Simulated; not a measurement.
Input file:

```yaml
crystal:
  periodic: [false, false, false]
  atoms:
    - {symbol: B, position_ang: [0.000000, 0.000000, 0.000000]}
    - {symbol: P, position_ang: [0.000000, 0.000000, 1.653900]}
basis:
  gaussian: {orbitals: cc-pVTZ}
total_charge: 1
magnetization: {spin_polarized: false, initial_magnetization: 1}
correlation: {method: bccd_t, electrons: outside_noble_gas}
```

```sh
$ dft run in.yaml --threads 1 --pin off --events-out ev --progress --plain --max-ram 4096MiB --backend cpu
```

Output:

```
377 factors; integrals over basis functions are off by at most 1.3e-3 eV
mean field evaluation 1: about -9929.2135 eV, gradient 1.4e1 eV
mean field evaluation 2: about -9929.2228 eV, gradient 1.4e1 eV
mean field evaluation 4: about -9930.0095 eV, gradient 2.2e0 eV
mean field evaluation 8: about -9930.1082 eV, gradient 9.3e-2 eV
mean field evaluation 16: about -9930.0557 eV, gradient 1.3e0 eV
mean field evaluation 32: about -9930.3716 eV, gradient 5.9e-5 eV
mean field evaluation 64: about -9930.3716 eV, gradient 1.0e-3 eV
mean field evaluation 96: about -9930.1123 eV, gradient 5.0e-1 eV
mean field evaluation 128: about -9930.1084 eV, gradient 4.8e-4 eV
mean field evaluation 160: about -9924.3749 eV, gradient 5.7e-5 eV
...
cycle   6  -5.75236996 eV  change    8.2e-4 eV  update   1.1e-3
cycle   7  -5.75263317 eV  change   -2.6e-4 eV  update   6.6e-4
cycle   8  -5.75300696 eV  change   -3.7e-4 eV  update   4.6e-4
cycle   9  -5.75326049 eV  change   -2.5e-4 eV  update   3.3e-4
cycle  10  -5.75321927 eV  change    4.1e-5 eV  update   1.7e-4
cycle  11  -5.75322264 eV  change   -3.4e-6 eV  update   7.8e-5
cycle  12  -5.75317178 eV  change    5.1e-5 eV  update   3.4e-5
cycle  13  -5.75317732 eV  change   -5.5e-6 eV  update   1.9e-5
cycle  14  -5.75316407 eV  change    1.3e-5 eV  update   9.6e-6
cycle  15  -5.75316645 eV  change   -2.4e-6 eV  update   3.9e-6
perturbative correction -0.48382834 eV, -0.0177803636 hartree
Total energy: -9936.34534618 eV, -365.1539563754 hartree
```

Ran on 1 thread of AMD EPYC 7R13, shared host: 6.5 s wall, 0.23 GiB peak host memory.
